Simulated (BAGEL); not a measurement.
**doublet CHClFN− at 4 levels**

We compute a comparison of 4 runs (UHF/3-21G, ROHF/6-31G*, UHF/6-31G*, ROHF/def2-SVPD) of doublet CHClFN−. 

The calculation is run with BAGEL 1.2.2.

## (1) The system as given

The species is CHClFN− (5 atoms), meant as a doublet with charge -1. As SMILES of the parent species, `[H]/N=C(/F)Cl`. Geometry: relaxed at PBE0-D4/def2-TZVP. That shape belongs to the parent species and isn't relaxed for this state.

Bond lengths: N1–C2 1.237 Å, C2–F3 1.314 Å, C2–Cl4 1.729 Å, N1–H5 1.013 Å. Angles: N1–C2–F3 121.4°, N1–C2–Cl4 128.7°, F3–C2–Cl4 110.0°, C2–N1–H5 112.7°.

## (2) A single-point energy at UHF/3-21G (density fitting with qzvpp-jkfit) (run 1)

input.json reads:

```json
{ "bagel" : [

{
  "title" : "molecule",
  "basis" : "3-21g",
  "df_basis" : "qzvpp-jkfit",
  "angstrom" : true,
  "geometry" : [
    { "atom" : "N", "xyz" : [    0.321100,    0.940500,    0.274400 ] },
    { "atom" : "C", "xyz" : [    0.137900,   -0.274600,    0.128500 ] },
    { "atom" : "F", "xyz" : [    0.810300,   -1.157400,    0.832100 ] },
    { "atom" : "Cl", "xyz" : [   -0.953500,   -1.081700,   -0.943200 ] },
    { "atom" : "H", "xyz" : [   -0.266000,    1.499600,   -0.333300 ] }
  ]
},
{
  "title" : "uhf",
  "charge" : -1,
  "nopen" : 1
},
{
  "title" : "print",
  "file" : "orbitals.molden",
  "orbitals" : true
}

]}
```

On the command line:

```console
$ BAGEL_NUM_THREADS=1 BAGEL input.json > input.out
```

Output:

```text
* using 1 threads per process

  ===============================================================
  ===============================================================

  *** Geometry ***

  { "atom" : "N", "xyz" : [      0.606791,      1.777287,      0.518541 ] },
  { "atom" : "C", "xyz" : [      0.260593,     -0.518919,      0.242830 ] },
  { "atom" : "F", "xyz" : [      1.531245,     -2.187169,      1.572441 ] },
  { "atom" : "Cl", "xyz" : [     -1.801854,     -2.044117,     -1.782390 ] },
  { "atom" : "H", "xyz" : [     -0.502667,      2.833833,     -0.629846 ] },

  Number of auxiliary basis functions:      375

  Since a DF basis is specified, we compute 2- and 3-index integrals:
    o Being stored without compression. Storage requirement is 0.005 GB

  Number of basis functions:       42
  Number of electrons      :       40

    * METHOD: MOLECULE                             0.07

  *** Open-shell HF ***

  === Nuclear Repulsion ===
   151.8811509538

      * DIIS with orbital gradients will be used.

  === UHF iteration (3-21g) ===
      0       -648.26616152          0.06198507           0.02
      1       -648.38281764          0.03254572           0.02
      2       -648.40876891          0.01709241           0.02
      3       -648.41879333          0.00144284           0.02
      4       -648.41935144          0.00063411           0.02
      5       -648.41950049          0.00039238           0.02
      6       -648.41956205          0.00011277           0.02
      7       -648.41956797          0.00004039           0.03
      8       -648.41956911          0.00001366           0.02
      9       -648.41956949          0.00000356           0.02
     10       -648.41956956          0.00000179           0.03
     11       -648.41956958          0.00000091           0.03
     12       -648.41956958          0.00000048           0.02
     13       -648.41956959          0.00000016           0.03
     14       -648.41956959          0.00000007           0.03
     15       -648.41956959          0.00000004           0.02
     16       -648.41956959          0.00000003           0.02
     17       -648.41956959          0.00000002           0.02
     18       -648.41956959          0.00000002           0.03
     19       -648.41956959          0.00000001           0.02
    * SCF iteration converged.

    * S^2 (UHF) is 0.7624

    * Permanent dipole moment:
           (    0.700845,     0.678237,     0.683235) a.u.

    * METHOD: UHF                                  0.56

    * METHOD: PRINT                                0.00

  ===============================================================
```

It took 0.76 s on 1 thread of Arm Neoverse V2, shared host.

## (3) The energy at ROHF/6-31G(d) (density fitting with qzvpp-jkfit, spherical functions) (run 2)

Edit input.json of step 2 so:

```diff
@@ -4,5 +4,5 @@
   "title" : "molecule",
-  "basis" : "3-21g",
+  "basis" : "6-31gs.json",
   "df_basis" : "qzvpp-jkfit",
-  "angstrom" : true,
+  "angstrom" : "true",
   "geometry" : [
@@ -15,12 +15,4 @@
 },
-{
-  "title" : "uhf",
-  "charge" : -1,
-  "nopen" : 1
-},
-{
-  "title" : "print",
-  "file" : "orbitals.molden",
-  "orbitals" : true
-}
+{ "title" : "rohf", "charge" : -1, "nopen" : 1 },
+{ "title" : "print", "file" : "orbitals.molden", "orbitals" : "true" }
```

The basis set 6-31G* is read from a file made from the Basis Set Exchange's data (not shown).

On the command line:

```console
$ BAGEL_NUM_THREADS=1 BAGEL input.json > input.out
```

Output:

```text
* using 1 threads per process

  ===============================================================
  ===============================================================

  *** Geometry ***

  { "atom" : "N", "xyz" : [      0.606791,      1.777287,      0.518541 ] },
  { "atom" : "C", "xyz" : [      0.260593,     -0.518919,      0.242830 ] },
  { "atom" : "F", "xyz" : [      1.531245,     -2.187169,      1.572441 ] },
  { "atom" : "Cl", "xyz" : [     -1.801854,     -2.044117,     -1.782390 ] },
  { "atom" : "H", "xyz" : [     -0.502667,      2.833833,     -0.629846 ] },

  Number of auxiliary basis functions:      375

  Since a DF basis is specified, we compute 2- and 3-index integrals:
    o Being stored without compression. Storage requirement is 0.012 GB

  Number of basis functions:       62
  Number of electrons      :       40

    * METHOD: MOLECULE                             0.10

  *** Open-shell HF ***

  === Nuclear Repulsion ===
   151.8811509538

      * DIIS with orbital gradients will be used.

  === ROHF iteration (6-31gs.json) ===
      0       -651.45891153          0.04913565           0.04
      1       -651.61286251          0.02847707           0.04
      2       -651.65266070          0.01628111           0.04
      3       -651.67305238          0.00128581           0.04
      4       -651.67320856          0.00047968           0.04
      5       -651.67327427          0.00021759           0.04
      6       -651.67330319          0.00009556           0.04
      7       -651.67330524          0.00004443           0.04
      8       -651.67330293          0.00001603           0.04
      9       -651.67330055          0.00000745           0.04
     10       -651.67330011          0.00000193           0.04
     11       -651.67329949          0.00000073           0.04
     12       -651.67329947          0.00000031           0.04
     13       -651.67329943          0.00000014           0.04
     14       -651.67329942          0.00000005           0.04
     15       -651.67329942          0.00000003           0.04
     16       -651.67329942          0.00000003           0.04
     17       -651.67329942          0.00000002           0.04
     18       -651.67329942          0.00000001           0.04
     19       -651.67329942          0.00000001           0.04
    * SCF iteration converged.

    * S^2 (ROHF) is 0.7500

    * Permanent dipole moment:
           (    0.713460,     0.885295,     0.689372) a.u.

    * METHOD: ROHF                                 0.90

    * METHOD: PRINT                                0.01

  ===============================================================
```

It took 1.1 s on 1 thread of Arm Neoverse V2, shared host.

Run 3 isn't shown in full; the table further down has it.

## (4) The energy at ROHF/def2-SVPD (density fitting with qzvpp-jkfit) (run 4)

job.json reads:

```json
{ "bagel": [

{
  "title": "molecule",
  "basis": "def2-svpd.json",
  "df_basis": "qzvpp-jkfit",
  "angstrom": true,
  "geometry": [
    { "atom": "N", "xyz": [       0.321100,       0.940500,       0.274400 ] },
    { "atom": "C", "xyz": [       0.137900,      -0.274600,       0.128500 ] },
    { "atom": "F", "xyz": [       0.810300,      -1.157400,       0.832100 ] },
    { "atom": "Cl", "xyz": [      -0.953500,      -1.081700,      -0.943200 ] },
    { "atom": "H", "xyz": [      -0.266000,       1.499600,      -0.333300 ] }
  ]
},

{ "title": "rohf", "charge": -1, "nopen": 1 },

{ "title": "print", "file": "orbitals.molden", "orbitals": true }

]}
```

The basis set def2-SVPD is read from a file made from the Basis Set Exchange's data (not shown).

On the command line:

```console
$ BAGEL_NUM_THREADS=1 BAGEL job.json > job.out
```

Output:

```text
* using 1 threads per process

  ===============================================================
  ===============================================================

  *** Geometry ***

  { "atom" : "N", "xyz" : [      0.606791,      1.777287,      0.518541 ] },
  { "atom" : "C", "xyz" : [      0.260593,     -0.518919,      0.242830 ] },
  { "atom" : "F", "xyz" : [      1.531245,     -2.187169,      1.572441 ] },
  { "atom" : "Cl", "xyz" : [     -1.801854,     -2.044117,     -1.782390 ] },
  { "atom" : "H", "xyz" : [     -0.502667,      2.833833,     -0.629846 ] },

  Number of auxiliary basis functions:      375

  Since a DF basis is specified, we compute 2- and 3-index integrals:
    o Being stored without compression. Storage requirement is 0.029 GB

  Number of basis functions:       98
  Number of electrons      :       40

    * METHOD: MOLECULE                             0.11

  *** Open-shell HF ***

  === Nuclear Repulsion ===
   151.8811509538

      * DIIS with orbital gradients will be used.

  === ROHF iteration (def2-svpd.json) ===
      0       -651.17956651          0.04050646           0.07
      1       -651.35477048          0.02834262           0.08
      2       -651.41027498          0.01626909           0.08
      3       -651.44359728          0.00130104           0.08
      4       -651.44391569          0.00048407           0.08
      5       -651.44401095          0.00015985           0.08
      6       -651.44403189          0.00007030           0.08
      7       -651.44403889          0.00004399           0.08
      8       -651.44404041          0.00001343           0.07
      9       -651.44403977          0.00001031           0.08
     10       -651.44403954          0.00000267           0.08
     11       -651.44403910          0.00000145           0.08
     12       -651.44403905          0.00000052           0.08
     13       -651.44403901          0.00000023           0.07
     14       -651.44403900          0.00000012           0.08
     15       -651.44403898          0.00000008           0.08
     16       -651.44403899          0.00000006           0.08
     17       -651.44403899          0.00000005           0.08
     18       -651.44403899          0.00000004           0.07
     19       -651.44403899          0.00000003           0.08
     20       -651.44403899          0.00000002           0.08
     21       -651.44403899          0.00000001           0.08
     22       -651.44403899          0.00000000           0.08
    * SCF iteration converged.

    * S^2 (ROHF) is 0.7500

    * Permanent dipole moment:
           (    0.615798,     0.902602,     0.590457) a.u.

    * METHOD: ROHF                                 1.86

    * METHOD: PRINT                                0.02

  ===============================================================
```

Wall time 2.1 s (1 thread of Arm Neoverse V2, shared host).

## (5) All runs side by side

```
run                                                                level  energy (Eh)   ⟨S²⟩  wall time
  1                         UHF/3-21G (density fitting with qzvpp-jkfit)  -648.419570  0.762     0.76 s
  2  ROHF/6-31G* (density fitting with qzvpp-jkfit, spherical functions)  -651.673299  0.750      1.1 s
  3   UHF/6-31G* (density fitting with qzvpp-jkfit, spherical functions)  -651.679332  0.766      1.2 s
  4                    ROHF/def2-SVPD (density fitting with qzvpp-jkfit)  -651.444039  0.750      2.1 s
```

## (6) Outcome

| quantity | value |
| --- | --- |
| run 4: total energy | -651.44404 Eh |
| run 4: ⟨S²⟩ | 0.750 |

All runs together took 5.2 s, the longest 2.1 s.
